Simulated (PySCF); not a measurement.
The PySCF input:
```python
from pyscf import gto, scf, dft

mol = gto.Mole()
mol.atom = '''
    C     0.350925   -1.447307    0.170024
    C    -0.956479   -1.133105    0.219030
    C    -1.198458    0.284676    0.045372
    S     0.282462    1.203636   -0.181475
    C     1.196972   -0.291006   -0.044417
    H     0.774670   -2.429034    0.272395
    H    -1.771151   -1.817209    0.367821
    H    -2.144377    0.783945    0.044280
    H     2.263712   -0.275429   -0.120950
'''
mol.basis = 'sto-3g'
mol.charge = 2
mol.spin = 2
mol.verbose = 4
mol.build()

mf = dft.ROKS(mol)
mf.xc = 'pbe0'
mf.kernel()
```

Q: Estimate the nuclear repulsion energy of this geometry.

A: 198.8076 Eh

Q: What total energy does PBE0/STO-3G give?

A: -545.6093 Eh

The total energy belongs to the state on which the SCF converged, which isn't shown to be the lowest.
